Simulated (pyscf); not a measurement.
H₂As–GaH–AsH₂ + AsH₃ → H₂As–Ga(AsH₂)–AsH₂ + H₂, a four-centre exchange (singlet surface; Ga–H, As–H broken, As–Ga, H–H formed). Structures and frequencies: ωB97X-D3(BJ)/def2-SVP in PySCF. Energies in kcal/mol from the separated reactants.

Small-basis levels: PySCF, no dispersion term, spherical d functions. 

**Question.** In single points BP86/6-31G*+LANL2DZ puts the saddle at 20.6 kcal/mol and the reaction energy at -10.6 kcal/mol. Should these be trusted to within a few kcal/mol? Compare with ωB97M-D3(BJ)/def2-TZVP.

**Answer.** ωB97M-D3(BJ)/def2-TZVP gives ΔE‡ = 21.2 kcal/mol and ΔE = -9.8 kcal/mol. BP86/6-31G*+LANL2DZ lies 0.6 kcal/mol under it in the barrier and 0.7 kcal/mol under it in the reaction energy, so on this step it agrees with that level to within 3.0 kcal/mol. ωB97M-D3(BJ)/def2-TZVP has limits of its own. On the reactant side the descent ends in a complex, 5.8 kcal/mol under the separated species and 21.5 kcal/mol under the saddle at ωB97X-D3(BJ)/def2-TZVP. At the saddle there is also a short Ga–H contact that neither side keeps. At ωB97X-D3(BJ)/def2-TZVP the barrier from the zero used here is 15.7 kcal/mol, well under both values above, so their agreement doesn't show that the BP86 barrier can be trusted to within a few kcal/mol. This is the saddle that the search found; another between the same sides may lie lower. In the def2 sets elements up to Kr have no core potential.
